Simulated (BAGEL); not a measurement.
**S2F2 (Thio-thionyl fluoride) at HF/def2-SVPD (density fitting with cc-pvqz-jkfit)**

Aim: the vertical ionisation energy of S2F2 (Thio-thionyl fluoride) at HF/def2-SVPD (density fitting with cc-pvqz-jkfit), from 2 runs. 

Program for the calculation: BAGEL 1.2.2.

## Step 1: The structure to begin with

S2F2 has 4 atoms, charge 0, and is taken as a singlet. SMILES: `FS(F)=S`. The coordinates come from a PBE0-D4/def2-TZVP relaxation.

Bond lengths: F1–S2 1.606 Å, S2–F3 1.606 Å, S2–S4 1.859 Å. Angles: F1–S2–F3 92.0°, F1–S2–S4 107.9°, F3–S2–S4 107.9°.

## Step 2: The energy at HF/def2-SVPD (density fitting with cc-pvqz-jkfit)

File job.json:

```json
{ "bagel" : [

{
  "title" : "molecule",
  "basis" : "def2-svpd.json",
  "df_basis" : "cc-pvqz-jkfit",
  "angstrom" : "true",
  "geometry" : [
    { "atom" : "F", "xyz" : [    0.734930,    0.336790,    1.199050 ] },
    { "atom" : "S", "xyz" : [   -0.480890,   -0.090070,    0.240730 ] },
    { "atom" : "F", "xyz" : [    0.313460,   -1.382440,   -0.286190 ] },
    { "atom" : "S", "xyz" : [   -0.567510,    1.135710,   -1.153590 ] }
  ]
},
{ "title" : "hf" },
{ "title" : "print", "file" : "orbitals.molden", "orbitals" : "true" }

]}
```

The basis set def2-SVPD is read from a file made from the Basis Set Exchange's data (not shown).

Launch:

```
$ BAGEL_NUM_THREADS=1 BAGEL job.json > job.out
```

The log of the run:

```text
* using 1 threads per process

  ===============================================================
  ===============================================================

  *** Geometry ***

  { "atom" : "F", "xyz" : [      1.388816,      0.636441,      2.265876 ] },
  { "atom" : "S", "xyz" : [     -0.908750,     -0.170208,      0.454914 ] },
  { "atom" : "F", "xyz" : [      0.592354,     -2.612433,     -0.540821 ] },
  { "atom" : "S", "xyz" : [     -1.072438,      2.146181,     -2.179969 ] },

  Number of auxiliary basis functions:      508

  Since a DF basis is specified, we compute 2- and 3-index integrals:
    o Being stored without compression. Storage requirement is 0.041 GB

  Number of basis functions:      100
  Number of electrons      :       50

    * METHOD: MOLECULE                             0.22

  *** RHF ***

  === Nuclear Repulsion ===
   240.6710417106

      * DIIS with orbital gradients will be used.

  === RHF iteration (def2-svpd.json) ===
      0       -993.14256538          0.02143432           0.10
      1       -993.27851000          0.01910256           0.09
      2       -993.45359430          0.00174574           0.09
      3       -993.45809024          0.00050481           0.09
      4       -993.45856408          0.00024179           0.09
      5       -993.45869161          0.00010018           0.09
      6       -993.45870885          0.00002882           0.09
      7       -993.45870990          0.00000825           0.09
      8       -993.45870995          0.00000493           0.09
      9       -993.45870996          0.00000142           0.09
     10       -993.45870997          0.00000061           0.09
     11       -993.45870997          0.00000026           0.09
     12       -993.45870997          0.00000012           0.09
     13       -993.45870997          0.00000004           0.09
     14       -993.45870997          0.00000001           0.09
     15       -993.45870997          0.00000001           0.09
    * SCF iteration converged.

    * Permanent dipole moment:
           (    0.458896,     0.071867,    -0.213461) a.u.

    * METHOD: HF                                   1.62

    * METHOD: PRINT                                0.02

  ===============================================================
```

It took 2 s on 1 thread of Arm Neoverse V2, shared host; peak memory 0.13 GiB.

## Step 3: The doublet cation, same level

File hf.json:

```json
{ "bagel" : [

{
  "title" : "molecule",
  "basis" : "def2-svpd.json",
  "df_basis" : "cc-pvqz-jkfit",
  "angstrom" : true,
  "geometry" : [
    { "atom" : "F", "xyz" : [    0.734930,    0.336790,    1.199050 ] },
    { "atom" : "S", "xyz" : [   -0.480890,   -0.090070,    0.240730 ] },
    { "atom" : "F", "xyz" : [    0.313460,   -1.382440,   -0.286190 ] },
    { "atom" : "S", "xyz" : [   -0.567510,    1.135710,   -1.153590 ] }
  ]
},
{
  "title" : "uhf",
  "charge" : 1,
  "nopen" : 1
},
{
  "title" : "print",
  "file" : "orbitals.molden",
  "orbitals" : true
}

]}
```

The basis set def2-SVPD is read from a file made from the Basis Set Exchange's data (not shown).

Launch:

```
$ BAGEL_NUM_THREADS=1 BAGEL hf.json > hf.out
```

The log of the run:

```text
* using 1 threads per process

  ===============================================================
  ===============================================================

  *** Geometry ***

  { "atom" : "F", "xyz" : [      1.388816,      0.636441,      2.265876 ] },
  { "atom" : "S", "xyz" : [     -0.908750,     -0.170208,      0.454914 ] },
  { "atom" : "F", "xyz" : [      0.592354,     -2.612433,     -0.540821 ] },
  { "atom" : "S", "xyz" : [     -1.072438,      2.146181,     -2.179969 ] },

  Number of auxiliary basis functions:      508

  Since a DF basis is specified, we compute 2- and 3-index integrals:
    o Being stored without compression. Storage requirement is 0.041 GB

  Number of basis functions:      100
  Number of electrons      :       50

    * METHOD: MOLECULE                             0.21

  *** Open-shell HF ***

  === Nuclear Repulsion ===
   240.6710417106

      * DIIS with orbital gradients will be used.

  === UHF iteration (def2-svpd.json) ===
      0       -992.71790748          0.04601862           0.17
      1       -992.87239213          0.04174548           0.17
      2       -992.98274930          0.02847566           0.17
      3       -993.09780056          0.00228970           0.17
      4       -993.10259143          0.00103168           0.17
      5       -993.10425455          0.00059576           0.17
      6       -993.10498665          0.00031196           0.17
      7       -993.10521722          0.00016836           0.18
      8       -993.10530822          0.00007161           0.18
      9       -993.10532903          0.00002956           0.17
     10       -993.10533418          0.00001443           0.18
     11       -993.10533590          0.00000841           0.17
     12       -993.10533656          0.00000521           0.18
     13       -993.10533682          0.00000317           0.18
     14       -993.10533692          0.00000212           0.18
     15       -993.10533696          0.00000122           0.17
     16       -993.10533697          0.00000061           0.18
     17       -993.10533697          0.00000036           0.18
     18       -993.10533697          0.00000019           0.18
     19       -993.10533697          0.00000009           0.18
     20       -993.10533697          0.00000005           0.18
     21       -993.10533697          0.00000003           0.17
     22       -993.10533697          0.00000002           0.17
     23       -993.10533697          0.00000001           0.17
    * SCF iteration converged.

    * S^2 (UHF) is 0.7710

    * Permanent dipole moment:
           (    0.904204,    -0.723117,     0.580408) a.u.

    * METHOD: UHF                                  4.33

    * METHOD: PRINT                                0.02

  ===============================================================
```

It took 4.8 s on 1 thread of Arm Neoverse V2, shared host; peak memory 0.13 GiB.

## Step 4: Outcome

At HF/def2-SVPD (density fitting with cc-pvqz-jkfit):

```
                                          quantity          value
                        singlet S2F2: total energy  -993.45871 Eh
                       singlet S2F2: dipole moment         1.30 D
                         singlet S2F2: HOMO energy      -10.96 eV
                         singlet S2F2: LUMO energy        1.14 eV
                       singlet S2F2: HOMO–LUMO gap       12.10 eV
                      doublet cation: total energy  -993.10534 Eh
                              doublet cation: ⟨S²⟩          0.771
vertical ionisation energy (to the doublet cation)       9.616 eV
```

What this shows: Removing an electron at fixed nuclei costs 9.62 eV (222 kcal/mol). −ε(HOMO) before ionisation, 10.96 eV, is 1.34 eV above this ionisation energy.
